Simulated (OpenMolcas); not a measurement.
**A workflow on doublet PH2**

Aim: a series of 9 runs (ROHF/3-21G, CASSCF(7,6)/3-21G, CASPT2(7,6)/3-21G, CASPT2[IPEA 0](7,6)/3-21G, SC-NEVPT2(7,6)/3-21G, PC-NEVPT2(7,6)/3-21G, MC-PDFT[tPBE](7,6)/3-21G, MRCI(7,6)/3-21G, and more) of doublet PH2. 

Program for the calculation: OpenMolcas 26.06.

## 1. The system as given

PH2: 3 atoms, total charge 0, spin state doublet. As SMILES of the parent species, `[PH2-]`. Geometry: relaxed at GFN2-xTB. That shape belongs to the parent species and isn't relaxed for this state.

Bond lengths: P1–H2 1.345 Å, P1–H3 1.345 Å. Angles: H2–P1–H3 91.0°.

## 2. The energy at ROHF/3-21G (run 1)

File step1.inp:

```
* H2P Hartree-Fock
>>> EXPORT MOLCAS_PRINT=2

&gateway
  baslib=$CurrDir
  coord
  3
  angstrom
  P        0.498920      -0.293580       0.245050
  H        0.105590       0.990220       0.165130
  H       -0.604500      -0.696650      -0.410180
  basis=3-21G
  group=NoSym

&seward

&scf
  uhf
  spin=2
  prorbitals=1 1

&rasscf
  fileorb=$Project.UnaOrb
  spin=2
  nactel=1 0 0
  inactive=8
  ras2=1
  outorbitals=Canonical
  orblisting=Nothing
```

The basis set 3-21G is read from a file made from the Basis Set Exchange's data (not shown).

Launch:

```
export MOLCAS_MEM=1860
pymolcas step1.inp > step1.log
```

What it wrote (excerpt; [...] marks lines left out):

```text
--- Start Module: gateway ---
[...]
--- Stop Module: gateway /rc=_RC_ALL_IS_WELL_ ---
[...]
      Basis functions           17
[...]
--- Start Module: scf ---
[...]
       Convergence after  10 Iterations
[...]
::    Total SCF energy                               -340.1126462244
[...]
      Total spin, S                                     0.5032198275
[...]
--- Stop Module: scf /rc=_RC_ALL_IS_WELL_ ---
--- Start Module: rasscf ---
[...]
      Number of active orbitals                  1
[...]
      Spin quantum number                      0.5
[...]
      Active orbitals                            1
[...]
      Number of CSFs                             1
[...]
      Number of root(s) required                 1
[...]
      Convergence after  6 iterations
[...]
      printout of CI-coefficients larger than  0.05 for root  1
      energy=    -340.110885
      conf/sym  1     Coeff  Weight
             1  u   1.00000 1.00000
      Natural orbitals and occupation numbers for root  1
      sym 1:   1.000000
      ************************************************************************************************************************
      *                                                    Final results                                                     *
[...]
::    RASSCF root number  1 Total energy:   -340.11088547
[...]
      Total electronic charge=   17.000000
      Total            charge=   -0.000000
[...]
      Dipole Moment (debye):
      Origin of the operator (angstrom)=    0.4532   -0.2667    0.2226
                   X= -9.8410E-01               Y=  5.7914E-01               Z= -4.8335E-01           Total=  1.2399E+00
      Quadrupole Moment (debye*angstrom):
[...]
--- Stop Module: rasscf /rc=_RC_ALL_IS_WELL_ ---
[...]
```

Run time: 1.4 s. Hardware: 1 thread of Intel Xeon 6975P-C (Granite Rapids), shared host; peak memory 0.37 GiB.

## 3. A single-point energy at CASSCF(7,6)/3-21G (run 2)

File step2.input:

```
>>> EXPORT MOLCAS_PRINT=2

&GATEWAY
  BasLib=$CurrDir
  Coord
  3
  angstrom
  P        0.498920      -0.293580       0.245050
  H        0.105590       0.990220       0.165130
  H       -0.604500      -0.696650      -0.410180
  Basis=3-21G
  Group=NoSym

&SEWARD

&RASSCF
  FileOrb=$CurrDir/step1.RasOrb
  Spin=2
  Nactel=7 0 0
  Inactive=5
  Ras2=6
  OrbListing=Nothing
```

The basis set 3-21G is read from a file made from the Basis Set Exchange's data (not shown).

Launch:

```
export MOLCAS_MEM=1860
pymolcas step2.input > step2.log
```

What it wrote (excerpt; [...] marks lines left out):

```text
--- Start Module: gateway ---
[...]
--- Stop Module: gateway /rc=_RC_ALL_IS_WELL_ ---
--- Start Module: seward ---
[...]
      Basis functions           17
--- Stop Module: seward /rc=_RC_ALL_IS_WELL_ ---
--- Start Module: rasscf ---
[...]
      Number of active orbitals                  6
[...]
      Spin quantum number                      0.5
[...]
      Active orbitals                            6
[...]
      Number of CSFs                           210
[...]
      Number of root(s) required                 1
[...]
      Convergence after 11 iterations
[...]
      printout of CI-coefficients larger than  0.05 for root  1
      energy=    -340.147771
      conf/sym  111111     Coeff  Weight
             1  222u00  -0.98540 0.97101
            37  220u02  -0.05048 0.00255
            42  2ududu   0.05119 0.00262
            44  2uduud   0.08644 0.00747
            56  202u20  -0.07703 0.00593
            61  202u02  -0.05064 0.00256
      Natural orbitals and occupation numbers for root  1
      sym 1:   1.995299   1.971179   1.978718   1.000000   0.031272   0.023533
      ************************************************************************************************************************
      *                                                    Final results                                                     *
[...]
::    RASSCF root number  1 Total energy:   -340.14777069
[...]
      Total electronic charge=   17.000000
      Total            charge=   -0.000000
[...]
      Dipole Moment (debye):
      Origin of the operator (angstrom)=    0.4532   -0.2667    0.2226
                   X= -1.0394E+00               Y=  6.1165E-01               Z= -5.1049E-01           Total=  1.3096E+00
      Quadrupole Moment (debye*angstrom):
[...]
--- Stop Module: rasscf /rc=_RC_ALL_IS_WELL_ ---
[...]
```

Wall time 1.4 s (1 thread of Intel Xeon 6975P-C (Granite Rapids), shared host); peak memory 0.37 GiB.

## 4. The energy at CASPT2(7,6)/3-21G (run 3)

File step3.input:

```
&gateway
 baslib=$CurrDir
 coord
 3
 angstrom
 P        0.498920      -0.293580       0.245050
 H        0.105590       0.990220       0.165130
 H       -0.604500      -0.696650      -0.410180
 basis=3-21G
 group=NoSym

&seward

&rasscf
 fileorb=$CurrDir/step2.RasOrb
 spin=2
 nactel=7 0 0
 inactive=5
 ras2=6
 orblisting=Nothing

&caspt2
 ipea=0.25
 imaginary=0.1
 frozen=5
```

The basis set 3-21G is read from a file made from the Basis Set Exchange's data (not shown).

Launch:

```
export MOLCAS_MEM=1860
pymolcas step3.input > step3.log
```

What it wrote (excerpt; [...] marks lines left out):

```text
--- Start Module: gateway ---
[...]
--- Stop Module: gateway /rc=_RC_ALL_IS_WELL_ ---
[...]
      Basis functions           17
[...]
--- Start Module: rasscf ---
[...]
      Number of active orbitals                  6
[...]
      Spin quantum number                      0.5
[...]
      Active orbitals                            6
[...]
      Number of CSFs                           210
[...]
      Number of root(s) required                 1
[...]
      Convergence after  5 iterations
[...]
      printout of CI-coefficients larger than  0.05 for root  1
      energy=    -340.147771
      conf/sym  111111     Coeff  Weight
             1  222u00  -0.98540 0.97102
            37  220u02  -0.05048 0.00255
            42  2ududu   0.05119 0.00262
            44  2uduud   0.08643 0.00747
            56  202u20  -0.07703 0.00593
            61  202u02  -0.05064 0.00256
      Natural orbitals and occupation numbers for root  1
      sym 1:   1.995300   1.971181   1.978719   1.000000   0.031270   0.023530
      ************************************************************************************************************************
      *                                                    Final results                                                     *
[...]
::    RASSCF root number  1 Total energy:   -340.14777069
[...]
      Total electronic charge=   17.000000
      Total            charge=   -0.000000
[...]
      Dipole Moment (debye):
      Origin of the operator (angstrom)=    0.4532   -0.2667    0.2226
                   X= -1.0394E+00               Y=  6.1168E-01               Z= -5.1051E-01           Total=  1.3096E+00
      Quadrupole Moment (debye*angstrom):
[...]
--- Stop Module: rasscf /rc=_RC_ALL_IS_WELL_ ---
--- Start Module: caspt2 ---
[...]
 ###    WARNING: User changed nr of frozen orbitals.                         ###
 ###############################################################################
[...]
      E2 (Variational):          -0.0231027687
      Total energy:            -340.1708734605
[...]
      Reference weight:           0.98993
[...]
::    CASPT2 Root  1     Total energy:   -340.17087346
[...]
--- Stop Module: caspt2 /rc=_RC_ALL_IS_WELL_ ---
[...]
```

Run time: 1.3 s. Hardware: 1 thread of Intel Xeon 6975P-C (Granite Rapids), shared host; peak memory 0.37 GiB.

Runs 4 to 8 aren't shown in full; the table further down has their settings and results.

## 5. A single-point energy at MRACPF(7,6)/3-21G (run 9)

File step9.inp:

```
&GATEWAY
BasLib=$CurrDir
Coord
3
angstrom
P        0.498920      -0.293580       0.245050
H        0.105590       0.990220       0.165130
H       -0.604500      -0.696650      -0.410180
Basis=3-21G
Group=NoSym
&SEWARD
&RASSCF
FileOrb=$CurrDir/step2.RasOrb
Spin=2
Nactel=7 0 0
Inactive=5
Ras2=6
OrbListing=Nothing
&MOTRA
LumOrb
Frozen=5
&GUGA
Electrons=7
Spin=2
Inactive=0
Active=6
CIAll=1
&MRCI
ACPF
```

The basis set 3-21G is read from a file made from the Basis Set Exchange's data (not shown).

Launch:

```
export MOLCAS_MEM=1860
pymolcas step9.inp > step9.log
```

What it wrote (excerpt; [...] marks lines left out):

```text
--- Start Module: gateway ---
[...]
--- Stop Module: gateway /rc=_RC_ALL_IS_WELL_ ---
[...]
      Basis functions           17
[...]
      Number of active orbitals                  6
[...]
      Spin quantum number                      0.5
[...]
      Active orbitals                            6
[...]
      Number of CSFs                           210
[...]
      Number of root(s) required                 1
[...]
      Convergence after  5 iterations
[...]
      printout of CI-coefficients larger than  0.05 for root  1
      energy=    -340.147771
      conf/sym  111111     Coeff  Weight
             1  222u00  -0.98540 0.97102
            37  220u02  -0.05048 0.00255
            42  2ududu   0.05119 0.00262
            44  2uduud   0.08643 0.00747
            56  202u20  -0.07703 0.00593
            61  202u02  -0.05064 0.00256
      Natural orbitals and occupation numbers for root  1
      sym 1:   1.995300   1.971181   1.978719   1.000000   0.031270   0.023530
      ************************************************************************************************************************
      *                                                    Final results                                                     *
[...]
::    RASSCF root number  1 Total energy:   -340.14777069
[...]
      Dipole Moment (debye):
      Origin of the operator (angstrom)=    0.4532   -0.2667    0.2226
                   X= -1.0394E+00               Y=  6.1168E-01               Z= -5.1051E-01           Total=  1.3096E+00
      Quadrupole Moment (debye*angstrom):
[...]
      *** WARNING: Default frozen orbitals is overwritten by user input.
      *** Default values:   5
[...]
--- Start Module: guga ---
[...]
--- Stop Module: guga /rc=_RC_ALL_IS_WELL_ ---
--- Start Module: mrci ---
[...]
       USE THE DEFAULT ACPF G-VALUE GFAC=  0.28571428571428570
[...]
    MR ACPF CALCULATION.
[...]
            REFERENCE CI ENERGY:  -340.14777069
[...]
        ACPF CORRELATION ENERGY:    -0.02904037
                    ACPF ENERGY:  -340.17681107
[...]
      Total electronic charge=   17.000000
      Total            charge=   -0.000000
[...]
  ACPF State   1     Total energy:   -340.17681107
[...]
--- Stop Module: mrci /rc=_RC_ALL_IS_WELL_ ---
[...]
```

It took 1.5 s on 1 thread of Intel Xeon 6975P-C (Granite Rapids), shared host; peak memory 0.37 GiB.

## 6. Overview of the runs

```tsv
run	level	active rule	inactive	energy (Eh)	dipole moment (D) of the reference	wall time
1	ROHF/3-21G	–	–	-340.110885	1.24	1.4 s
2	CASSCF(7,6)/3-21G	full valence	5	-340.147771	1.31	1.4 s
3	CASPT2(7,6)/3-21G	full valence	5	-340.170873	1.31	1.3 s
4	CASPT2[IPEA 0](7,6)/3-21G	full valence	5	-340.171575	1.31	1.2 s
5	SC-NEVPT2(7,6)/3-21G	full valence	5	-340.169057	1.31	1.3 s
6	PC-NEVPT2(7,6)/3-21G	full valence	5	-340.169419	1.31	1.3 s
7	MC-PDFT[tPBE](7,6)/3-21G	full valence	5	-340.557130	1.31	1.3 s
8	MRCI(7,6)/3-21G	full valence	5	-340.176478	1.31	1.5 s
9	MRACPF(7,6)/3-21G	full valence	5	-340.176811	1.31	1.5 s
```

## 7. What came out

| quantity | value |
| --- | --- |
| run 9, MRACPF(7,6)/3-21G: total energy | -340.17681 Eh |
| run 9, MRACPF(7,6)/3-21G: dipole moment (CASSCF density) | 1.31 D |

In words: Below the ROHF energy at the same shape and in the same basis (3-21G): CASSCF(7,6) -36.9 mEh; CASPT2(7,6) -60.0 mEh; CASPT2[IPEA 0](7,6) -60.7 mEh; SC-NEVPT2(7,6) -58.2 mEh; PC-NEVPT2(7,6) -58.5 mEh; MRCI(7,6) -65.6 mEh. Active-space methods hold only the correlation inside their space unless a perturbation or CI step follows. All runs together took 12 s, the longest 1.5 s.
